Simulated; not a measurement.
# Ta₂O₃: from a trial structure to a relaxed crystal

Theory: DFT PBE, scalar-relativistic, plane waves, PAW. Cutoff 420 eV, Γ-centred k mesh, Gaussian smearing, no spin polarisation in the final step.

Ta₂O₃ was placed on the corundum structure type (R-3c, No. 167), with Ta in place of Al, at a guessed volume.

```xyz
10
Lattice="2.6603 1.5359 4.8421 -2.6603 1.5359 4.8421 0.0000 -3.0718 4.8421" Properties=species:S:1:pos:R:3 pbc="T T T"
Ta    0.0000    0.0000   12.3791
Ta    0.0000    0.0000    9.4105
Ta    0.0000    0.0000    2.1473
Ta    0.0000    0.0000    5.1159
O    -1.0309   -1.5359    6.0526
O     1.8456   -0.1248    6.0526
O    -0.8147    1.6607    6.0526
O     1.0309    1.5359    8.4737
O    -1.8456    0.1248    8.4737
O     0.8147   -1.6607    8.4737
```

Cell and atoms relax at zero pressure; the relaxation can't lower the symmetry of the start. After a coarse first stage the cell is made exact in the group found at 0.06 Å.

The zero of energy is the elements' standard structures at the same level (O₂ as a molecule); no fitted shifts are applied.

(1) Describe the relaxed structure.

(2) What are its volume, energy, density and gap?

Results:

(1) It keeps R-3c (No. 167). The result has the corundum structure. Conventional cell: a = 4.932 Å, c = 16.720 Å. Ta has 6 O at 2.13–2.16 Å; O has 4 Ta at 2.13–2.16 Å.

```xyz
10
Lattice="2.4661 1.4238 5.5732 -2.4661 1.4238 5.5732 0.0000 -2.8476 5.5732" Properties=species:S:1:pos:R:3 pbc="T T T"
Ta    0.0000    0.0000   13.9985
Ta    0.0000    0.0000   11.0809
Ta    0.0000    0.0000    2.7211
Ta    0.0000    0.0000    5.6387
O    -0.8688   -1.4238    6.9665
O     1.6674   -0.0405    6.9665
O    -0.7987    1.4643    6.9665
O     0.8688    1.4238    9.7531
O    -1.6674    0.0405    9.7531
O     0.7987   -1.4643    9.7531
```

(2) The volume per atom is 11.74 Å³. The density is 11.59 g/cm³, the energy over the elements is -2.02 eV/atom and the gap on the 12×12×12 mesh is 0 eV (a metal).

The final run used a 12×12×12 mesh on its 10-atom cell and 0.10 eV smearing. For metals, differences of a few meV/atom aren't resolved. Spin–orbit coupling is left out. A structure relaxed within its symmetry needn't be a true minimum.

Cost: 3 runs of about 8.5 core-minutes in all, on Intel Xeon Platinum 8259CL (Skylake/Cascade Lake) (shared hosts).